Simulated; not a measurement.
# Which isomer of C2FS gives these data?

These gas-phase data were calculated for one isomer of C2FS at PBE0-D3(BJ)/def2-SVP (harmonic, unscaled wavenumbers; equilibrium rotational constants with average atomic masses):

```
rotational constants            : 2.298 GHz
all wavenumbers above 1500 cm⁻¹ : 2258
```

Candidates:

(1) `FC#C[S]`, a doublet
(2) `[C]#CSF`, a doublet
(3) `FC1=[C]S1`, a doublet

Task: Which candidate do the data belong to? Where the bands don't settle it, estimate the moments of inertia from typical bond lengths.

Result: Candidate (1). The band at 2258 cm⁻¹ lies where the C≡C stretch is expected; (3) has no mode between 2050 and 2400 cm⁻¹. The rotational constants decide the rest: (2) would give 23.66, 4.137, 3.521 GHz.

The same quantities for all candidates:

```
     rotational constants (GHz)  wavenumbers above 1500 cm⁻¹  E above the lowest, PBE0-D3(BJ)/def2-SVP (kcal/mol)
(1)                       2.298                         2258                                                  0.0
(2)         23.66, 4.137, 3.521                         1879                                                 50.1
(3)          17.22, 5.36, 4.088                         1755                                                 22.5
```

Harmonic stretches to hydrogen usually lie a few per cent above observed fundamentals. Open shells are spin-unrestricted. Programs: an electronic-structure code.

Time and hardware: 6 timed runs behind this (inputs of 4 atoms) needed 11 to 89 s of wall time each (median 18 s), on one thread of Intel Xeon 6975P-C (Granite Rapids). Launch command: `dft run input.yaml --threads 1 --pin off --max-ram 2610MiB --events-out events.jsonl --progress --plain --runs-dir runs`. The hosts were shared, so the times are rough. The program was a development build.
